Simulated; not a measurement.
Job for the program: R-PBE/def2-TZVPPD on PH3 (SMILES P). Files ending in .json are basis or fitting sets from the Basis Set Exchange.

Input:
```yaml
crystal:
  periodic: [false, false, false]
  atoms:
    - {symbol: P, position_ang: [0.11014149, -0.29786893, 0.05658711]}
    - {symbol: H, position_ang: [1.35459819, -0.92604765, 0.31148296]}
    - {symbol: H, position_ang: [0.32097764, -0.24325078, -1.34628937]}
    - {symbol: H, position_ang: [0.62145483, 1.00530653, 0.27668708]}
basis:
  gaussian:
    orbitals: def2-TZVPPD.json
hamiltonian:
  xc: {name: PBE}
scf: {lower_state_search: off}
```

Output:

```
WARN dft: RAYON_NUM_THREADS=1 ignored (pool sized by the plan → 1); use --threads N
Functional definition: PBE
these checks for a lower state are left out or cut short: stability, starts, cluster_reference, orbital_swaps, neighbouring_geometries, increment
integrals: 0.02 GiB planned
493 factors; their error is unknown
mean field: 0.19 GiB planned
mean field evaluation 1: about -9332.1498 eV, gradient 1.6e1 eV
mean field evaluation 2: about -9332.4418 eV, gradient 1.5e1 eV
mean field evaluation 4: about -9333.0892 eV, gradient 6.1e-1 eV
mean field evaluation 8: about -9333.0712 eV, gradient 6.4e-3 eV
mean field -9333.07123478 eV, -342.9840416952 hartree, gradient 8.3e-7 eV, S^2 0.000000; 0 other end points of the search recorded, 0 dependent functions left out
reference -9333.07126553 eV, -342.9840428254 hartree; 9, 9 occupied and 90, 90 virtual orbitals, 493 factors
Total energy: -9333.07126553 eV, -342.9840428254 hartree
Checks for a lower state left out: stability, starts, cluster_reference, orbital_swaps, neighbouring_geometries, increment
```

Self-consistency was reached.

Cost: roughly 0.6 core-seconds.
